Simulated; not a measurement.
A rate constant, worked out

An elementary step of C2H5O, doublet (C₂H₅O ([CH3][CH2][O]) → C₂H₅O ([CH3][CH][OH]); H–C broken or loosened, H–O formed or tightened). The start structure is the reactant molecule, and the electronic barrier above it is 1.275 eV by CCSD(T) at an estimated basis limit (MP2 extrapolated from triple and quadruple zeta, plus CCSD(T) − MP2 in triple zeta). Program: an electronic-structure code. Basis: def2-TZVPP and def2-QZVPP. Cores are frozen in the correlated methods; orbitals are unrestricted. Extrapolation: Hartree–Fock as exp(−7.88 √X), correlation as X^−2.97. Harmonic wavenumbers at PBE0-D4/def2-TZVP, in cm⁻¹:

Start: 106, 268, 436, 858, 903, 1097, 1106, 1239, 1328, 1386, 1406, 1477, 1487, 2912, 2927, 3054, 3131, 3140.

Saddle: 1956i, 191, 432, 606, 872, 917, 1062, 1121, 1213, 1360, 1400, 1462, 1473, 2439, 3022, 3073, 3103, 3146.

(1) Work out the transition-state-theory rate constant at 500 K from these numbers alone (harmonic vibrations; rotation, path degeneracy and anharmonicity left out), and the Wigner tunnelling factor. Use 1 cm⁻¹ = 1.2398 × 10⁻⁴ eV and k_B = 8.617 × 10⁻⁵ eV/K.

No T1 diagnostic of these runs exceeds 0.018. ⟨S²⟩ of the unrestricted Hartree–Fock references: 0.76 to 0.80 (a pure state has 0.75).

Results:

(1) Zero-point energies, half the sums: start 28261/2 cm⁻¹ = 1.7520 eV; saddle, real modes only, 26892/2 cm⁻¹ = 1.6671 eV.
Barrier with zero-point energy: 1.275 + 1.6671 − 1.7520 = 1.1901 eV.
k_BT = 0.04309 eV, so the barrier is 27.62 k_BT.
Vibrational partition functions from the zero-point level, ln q = −Σ ln(1 − exp(−hν/k_BT)): start 2.661, saddle 1.741.
k = (k_BT/h) exp(ln q‡ − ln q) exp(−E0/k_BT), with log₁₀(k_BT/h in s⁻¹) = 13.02: log₁₀ k = 13.02 + (-0.920 − 27.62)/2.3026 = 0.63, so k ≈ 4 × 10^(0) s⁻¹.
Wigner factor: 1 + (hν‡/k_BT)²/24 = 1 + (5.63)²/24 = 2.32, too large for this simple formula to be trusted. A change of 1 kcal/mol (0.043 eV) in the barrier would change k by a factor of 2.7 at this temperature.

Labels in which every atom is bracketed show which atoms are joined, not bond orders.

For scale, one of the runs: CCSD(T)/def2-TZVPP, 163 basis functions (an equivalent command: `dft run in.yaml --threads 2`). Hardware: 2 CPU threads, shared host. Wall time 54 s; peak host memory 3.5 GiB.
